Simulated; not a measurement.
1T (CdI2-type) ZrS2, treated with PBE0-D4 (plane waves, PAW).

Q: Predict the interlayer binding energy, layer repeat distance and gap between the layers.

A: 
interlayer binding energy: 18.1 meV/Å²
layer repeat distance: 5.817 Å
gap between the layers: 2.940 Å

Computed values are for the static lattice.

The result took around 30 core-minutes (rough).
